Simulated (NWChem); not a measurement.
# pyridine (C₅H₅N); SMILES c1ccncc1

```xyz
11

C     -0.0045     1.3880     0.0000
C     -1.2074     0.6669     0.0000
C     -1.1447    -0.7369     0.0000
N      0.0046    -1.4312     0.0000
C      1.1495    -0.7295     0.0000
C      1.2031     0.6747     0.0000
H     -0.0080     2.4890     0.0000
H     -2.1806     1.1807     0.0000
H     -2.0762    -1.3319     0.0000
H      2.0848    -1.3184     0.0000
H      2.1729     1.1947     0.0000
```
Atoms are numbered in this order, from 1.

All runs: NWChem. Pople sets run with spherical d functions. Structure relaxed at the PBE-D3(BJ)/def2-SVP level. Static field.

Task: Taking PBE/aug-cc-pVDZ as the yardstick, which of these has the fewest basis functions while keeping “isotropic polarisability (bohr³)” within 2 % of it: PBE/6-31G*; PBE/def2-SVP; PBE/def2-SVPD; PBE/6-31+G*?

Result: none of them.
```
level            basis functions  isotropic polarisability (bohr³)  relative time (rough)
---------------  ---------------  --------------------------------  ---------------------
PBE/6-31G*                    94                              51.9                      1
PBE/def2-SVP                 109                              54.9                      1
PBE/6-31+G*                  118                              62.6                      2
PBE/def2-SVPD                160                              64.1                      3
PBE/aug-cc-pVDZ              183                              66.4                      6
```

The yardstick is one finite set, not the basis-set limit.
